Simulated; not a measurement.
We consider Se (R-3, No. 148), described by PBE0-D3(BJ) (plane waves, PAW).

The cell is the one relaxed with PBE-D3(BJ): a = 10.8655 Å, b = 10.8655 Å, c = 4.4319 Å, α = 90.00°, β = 90.00°, γ = 120.00°.

Problem. Predict the lattice energy per mole of Se6 molecules (static crystal against the relaxed free molecule; positive means bound).

Solution. 
- lattice energy: 146 kJ/mol

The computed numbers hold no vibrational or temperature effects.

It cost very roughly 10 core-minutes of CPU time.
